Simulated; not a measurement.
# SiH₃O (doublet): trial inputs and their diagnosis at distance Si1–O2 = 3.000 Å

2 inputs are run for SiH₃O (doublet) as typed; the log has to tell whether the result can be used and what must change.

Computed with an electronic-structure code, Gaussian basis. Level: the settings change from run to run.

## 1. What is computed

The geometry derives from a PBE0/def2-TZVP stationary point (not a proven minimum). One bond is set to the value named and the two fragments are kept rigid.

5 atoms, charge 0, spin multiplicity 2.

Atoms are counted from 1 here; the program's logs count them from 0.

Bond lengths: Si1–H3 1.493 Å, Si1–H4 1.485 Å, Si1–H5 1.485 Å. Angles: H3–Si1–H4 110.4°, H3–Si1–H5 110.4°, H4–Si1–H5 110.2°.

As a file:

```
Si    0.0112    0.0000    0.9887
O    -0.0359    0.0000   -2.0109
H     1.4834   -0.0001    1.2391
H    -0.6130    1.2179    1.5660
H    -0.6132   -1.2179    1.5660
```

## 2. Input 1

Input file in.yaml:

```yaml
crystal:
  periodic: [false, false, false]
  atoms:
    - {symbol: Si, position_ang: [0.011212, -0.000001, 0.988694]}
    - {symbol: O, position_ang: [-0.035884, 0.000003, -2.010936]}
    - {symbol: H, position_ang: [1.483421, -0.000114, 1.239100]}
    - {symbol: H, position_ang: [-0.613029, 1.217949, 1.565990]}
    - {symbol: H, position_ang: [-0.613217, -1.217855, 1.565990]}
basis:
  gaussian: {orbitals: STO-3G}
magnetization: {spin_polarized: false, initial_magnetization: 1}
hamiltonian: {xc: {name: r2SCAN}}
correlation: {method: ccsd(t), electrons: all}
scf: {omitted_lower_state_checks: [cluster_reference]}
output: {forces: true}
```

Command:

```console
> dft run in.yaml --threads 1 --pin off --events-out ev --progress --plain --max-ram 2393MiB
```

The program printed:

```text
Error: YAML parse error: error: line 13 column 23: unknown variant `ccsd(t)`, expected one of mp2, rpa, ccsd, ccsd_t, bccd, bccd_t, ccsdt, ccsdt_q, ccsdt_q_b, ccsdtq, fci, sc_nevpt2, fic_nevpt4_sd, fic_mrcisd_q, fic_mrcisd_q_relaxed
  --> <input>:13:23
   |
11 | magnetization: {spin_polarized: false, initial_magnetization: 1}
12 | hamiltonian: {xc: {name: r2SCAN}}
13 | correlation: {method: ccsd(t), electrons: all}
   |                       ^ unknown variant `ccsd(t)`, expected one of mp2, rpa, ccsd, ccsd_t, bccd, bccd_t, ccsdt, ccsdt_q, ccsdt_q_b, ccsdtq, fci, sc_nevpt2, fic_nevpt4_sd, fic_mrcisd_q, fic_mrcisd_q_relaxed
14 | scf: {omitted_lower_state_checks: [cluster_reference]}
15 | output: {forces: true}
   |
```

Run time: 0.03 s. Hardware: 1 thread of Arm Neoverse V1, shared host.

Diagnosis: The run was refused. The method's name isn't one that the program knows. Cure: name one from the list in the message.

## 3. Input 2

Input file in.yaml:

```yaml
crystal:
  periodic: [false, false, false]
  atoms:
    - {symbol: Si, position_ang: [0.011212, -0.000001, 0.988694]}
    - {symbol: O, position_ang: [-0.035884, 0.000003, -2.010936]}
    - {symbol: H, position_ang: [1.483421, -0.000114, 1.239100]}
    - {symbol: H, position_ang: [-0.613029, 1.217949, 1.565990]}
    - {symbol: H, position_ang: [-0.613217, -1.217855, 1.565990]}
basis:
  gaussian: {orbitals: cc-pVDZ}
magnetization: {spin_polarized: false, initial_magnetization: 1}
hamiltonian: {xc: {name: r2SCAN}}
correlation: {method: fic_mrcisd_q, electrons: outside_noble_gas}
scf: {lower_state_search: full}
```

Same command.

The program printed:

```text
Error: this correlation method needs an active space: name one as the reference
```

Wall time 0.03 s (1 thread of Arm Neoverse V1, shared host).

Diagnosis: The run was refused. This method needs an active space and has none. Cure: add an active_space block.

## 4. Summary

| input | level | ended | cause | time |
| --- | --- | --- | --- | --- |
| 1 | 'ccsd(t)'/STO-3G | refused | the method's name isn't one that the program knows | 0.03 s |
| 2 | 'fic_mrcisd_q'/cc-pVDZ | refused | this method needs an active space and has none | 0.03 s |

2 refused.
